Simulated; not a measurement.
Input file for the program: R-PBE/def2-TZVPPD on C2H6 (SMILES CC) with ghost functions, monomers drawn apart or pushed together. Files ending in .json are basis or fitting sets from the Basis Set Exchange.

Input:
```yaml
crystal:
  periodic: [false, false, false]
  atoms:
    - {symbol: C, position_ang: [-0.67358307, 0.30039374, 3.85233599]}
    - {symbol: C, position_ang: [0.74134587, -0.27057014, 3.83452008]}
    - {symbol: H, position_ang: [-1.04837565, 0.40545783, 4.87248417]}
    - {symbol: H, position_ang: [-1.36292465, -0.34628065, 3.30726509]}
    - {symbol: H, position_ang: [-0.70964039, 1.28866861, 3.38818415]}
    - {symbol: H, position_ang: [1.44300158, 0.38551337, 4.35394515]}
    - {symbol: H, position_ang: [1.09839219, -0.40651164, 2.81258126]}
    - {symbol: H, position_ang: [0.77838668, -1.24626382, 4.32295713]}
basis:
  gaussian:
    orbitals: def2-TZVPPD.json
    ghost_atoms:
      - {symbol: C, position_ang: [-0.52350377, 0.49054430, 0.50435920]}
      - {symbol: F, position_ang: [-0.42282159, -0.84566918, 0.87486186]}
      - {symbol: H, position_ang: [0.28095911, 1.04886373, 0.98411384]}
      - {symbol: H, position_ang: [-0.43575134, 0.55976037, -0.58044856]}
      - {symbol: H, position_ang: [-1.49080586, 0.87315133, 0.83072976]}
hamiltonian:
  xc: {name: PBE}
scf: {lower_state_search: off}
```

It printed:

```
WARN dft: RAYON_NUM_THREADS=1 ignored (pool sized by the plan → 1); use --threads N
Functional definition: PBE
these checks for a lower state are left out or cut short: stability, starts, cluster_reference, orbital_swaps, neighbouring_geometries, increment
integrals: 0.20 GiB planned
1206 factors; their error is unknown
mean field: 1.71 GiB planned
mean field evaluation 1: about -2158.6544 eV, gradient 6.8e1 eV
mean field evaluation 2: about -2138.7574 eV, gradient 1.0e2 eV
mean field evaluation 4: about -2169.6636 eV, gradient 2.0e0 eV
mean field evaluation 8: about -2169.6717 eV, gradient 1.5e-2 eV
mean field evaluation 16: about -2169.6405 eV, gradient 1.1e-2 eV
mean field -2169.64045991 eV, -79.7328162665 hartree, gradient 3.0e-6 eV, S^2 0.000000; 0 other end points of the search recorded, 0 dependent functions left out
reference -2169.64050186 eV, -79.7328178080 hartree; 9, 9 occupied and 295, 295 virtual orbitals, 1206 factors
Total energy: -2169.64050186 eV, -79.7328178080 hartree
Checks for a lower state left out: stability, starts, cluster_reference, orbital_swaps, neighbouring_geometries, increment
```

The run converged.

Cost: around 5 core-seconds (rough).
